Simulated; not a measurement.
Rock-salt SrSe was calculated with r²SCAN-D4 (plane waves, PAW).

Run with plane-wave cutoff 560 eV, 10×10×10 k mesh, Fermi–Dirac smearing 0.01 eV, scalar-relativistic PAW data made under PBE.

Cell (relaxed at this level):

SrSe has the cubic space group Fm-3m (No. 225), the rock salt structure, Pearson symbol cF8. Cell: a = b = c = 6.255 Å, α = β = γ = 90.00°. Sr on 4a has 6 Se at 3.128 Å (octahedral). Se on 4b sees 6 Sr at 3.128 Å (octahedral). (Neighbours: up to the widest gap in distance over summed covalent radii, below 1.35, at either atom; cation-cation and far metal-metal contacts left out.)
(The calculation used a cell of 2 atoms; values per cell refer to that cell.)

Q: What does this level give for the band gap, smallest direct gap on the k points sampled and direct gap at Γ?

A: 
- band gap: 2.65 eV
- smallest direct gap on the k points sampled: 3.23 eV
- direct gap at Γ: 3.70 eV

Spin–orbit coupling is not included.

Computed values are for the static lattice.

It cost around 50 core-seconds (rough) of CPU time.
